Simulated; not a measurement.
## How the Born effective charge (magnitude) of zinc-blende BP moves with the method

No measured value is used here.

Question: Put these levels in order of the Born effective charge (magnitude) that they give for zinc-blende BP, smallest first: LDA, PBE-D3(BJ), PBEsol, RPBE, r²SCAN.

Answer: RPBE (0.42 e), r²SCAN (0.46 e), PBEsol (0.56 e), PBE-D3(BJ) (0.58 e), LDA (0.64 e)

Unless a cell is named, each level is at its own relaxed cell (LDA 11.32, PBEsol 11.54, RPBE 11.97, PBE-D3(BJ) 11.45, r²SCAN 11.67 Å³/atom).

Each level is taken at its own relaxed cell. Cutoffs and k meshes differ between the levels. The program's density-functional and Hartree–Fock values are scalar-relativistic unless marked +SOC, with PAW data made under PBE.
